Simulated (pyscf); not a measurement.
Hydrogen abstraction: propane (H₃C–CH₂–CH₃) + Cl atom (Cl•) -> H₃C–CH•–CH₃ + hydrogen chloride (HCl)

Gas phase, doublet surface, charge 0. Bonds broken: C2–H7. Bonds formed: H7–Cl12. Structures and frequencies: ωB97X-D3(BJ)/def2-SVP in PySCF.

Transition state (Å):

```xyz
12

C      0.3543     0.2562    -0.7427
C     -0.1341    -0.4893     0.4703
C     -1.0857     0.2142     1.4004
H     -0.4890     0.6788    -1.3110
H      0.9349    -0.3949    -1.4128
H      1.0068     1.0938    -0.4340
H     -0.8876    -1.4772    -0.0559
H      0.6277    -1.1073     0.9703
H     -0.5676     1.0454     1.9133
H     -1.4774    -0.4665     2.1706
H     -1.9366     0.6394     0.8455
Cl    -1.8663    -2.3799    -0.7127
```

One imaginary mode, 799i cm⁻¹; descent along it reached the two sides named, in the forms told below.

| bond | change | reactant side (Å) | saddle | product side |
|---|---|---|---|---|
| C2–H7 | breaks | 1.152 | 1.349 | 1.958 |
| H7–Cl12 | forms | 1.841 | 1.485 | 1.308 |

Electronic energies relative to the separated reactants (kcal/mol):

| level | barrier | reaction energy | reverse barrier |
|---|---|---|---|
| ωB97X-D3(BJ)/def2-TZVP | -3.9 | -0.5 | -3.4 |
| PBE/def2-TZVP | -12.2 | -5.0 | -7.2 |
| r²SCAN/def2-TZVP | -11.4 | -6.0 | -5.5 |
| B3LYP-D3(BJ)/def2-TZVP | -6.9 | -1.3 | -5.6 |
| PBE0-D3(BJ)/def2-TZVP | -8.6 | -3.0 | -5.6 |
| M06-2X/def2-TZVP | -3.2 | -0.3 | -2.9 |
| ωB97M-D3(BJ)/def2-TZVP | -2.9 | -0.9 | -2.0 |
| HF/def2-TZVP | 15.1 | +4.2 | 10.9 |

With ωB97M-D3(BJ)/def2-TZVP energies and thermal terms (ideal gas, 1 atm, RRHO with modes under 100 cm⁻¹ raised to 100, one conformer, R ln 2 for rigid chiral ones), in kcal/mol:

```csv
T (K),ΔH‡,ΔG‡,ΔH,ΔG
298,-7.8,-1.4,-5.3,-9.1
600,-7.4,4.8,-4.7,-13.3
900,-7.0,10.9,-4.6,-17.6
1200,-6.7,16.8,-4.8,-22.0
```

On the product side the descent ends in a complex, 5.3 kcal/mol under the separated species and 2.0 kcal/mol under the saddle at ωB97X-D3(BJ)/def2-TZVP. At ωB97X-D3(BJ), M06-2X, ωB97M-D3(BJ) the saddle lies under the separated reactants, which points to a path from their complex (located at ωB97X-D3(BJ) alone). At PBE, r²SCAN, B3LYP-D3(BJ), PBE0-D3(BJ) this geometry lies under the reactants; that is no barrier but a single point on another level's saddle, and such a level's own saddle was not sought. At every level but HF this geometry also lies under the separated products; the complex on that side was located at ωB97X-D3(BJ) alone. One saddle was located; it need not be the lowest between these sides. The angle at the transferred H is 170°. Left out: orbital degeneracy and the spin-orbit lowering of Cl.
